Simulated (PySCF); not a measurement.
All of these have the formula C5H8. Theory: PySCF 2.14.0, density-fitted response routines, TDDFT B3LYP/def2-SVPD, vertical, gas phase, core orbitals frozen in the response. Geometries: GFN2-xTB; one conformer of each isolated species. Triplets are in the Tamm–Dancoff approximation.

Task: Rank by computed S1–T1 gap, highest first.
A. `CC1=C[C@@H]1C`
B. `C=CC1CC1`
C. `C#CC(C)C`
D. `C1CC12CC2`
E. `CC#CCC`

Result: B (2.27 eV), A (1.99 eV), C (1.09 eV), E (0.80 eV), D (0.12 eV).

```json
{"SMILES": "C=CC1CC1", "S1−T1 (eV)": "2.27", "S1 (eV)": "6.63", "T1 (eV)": "4.36", "S1 mainly": "H→L+1 (93%)", "T1 mainly": "H→L (92%)", "f(S1)": "0.032"}
{"SMILES": "CC1=C[C@@H]1C", "S1−T1 (eV)": "1.99", "S1 (eV)": "6.20", "T1 (eV)": "4.20", "S1 mainly": "H-1→L (95%)", "T1 mainly": "H→L (96%)", "f(S1)": "0.001"}
{"SMILES": "C#CC(C)C", "S1−T1 (eV)": "1.09", "S1 (eV)": "6.65", "T1 (eV)": "5.56", "S1 mainly": "H→L (55%)", "T1 mainly": "H→L+1 (32%)", "f(S1)": "0.005"}
{"SMILES": "CC#CCC", "S1−T1 (eV)": "0.80", "S1 (eV)": "6.35", "T1 (eV)": "5.54", "S1 mainly": "H→L (93%)", "T1 mainly": "H→L+3 (28%)", "f(S1)": "0.002"}
{"SMILES": "C1CC12CC2", "S1−T1 (eV)": "0.12", "S1 (eV)": "7.51", "T1 (eV)": "7.39", "S1 mainly": "H→L (98%)", "T1 mainly": "H→L (98%)", "f(S1)": "0.012"}
```

H and L stand for HOMO and LUMO. For `C=CC1CC1`, `CC1=C[C@@H]1C`, `C#CC(C)C` and `CC#CCC` the leading configurations of S1 and T1 differ. Singlets come from full response and triplets from the Tamm–Dancoff approximation.

Timing: 5 timed runs behind this (TDDFT B3LYP/def2-SVPD; inputs of 13 atoms) needed 15 to 24 s of wall time each (median 17 s), on one thread (processor not recorded).
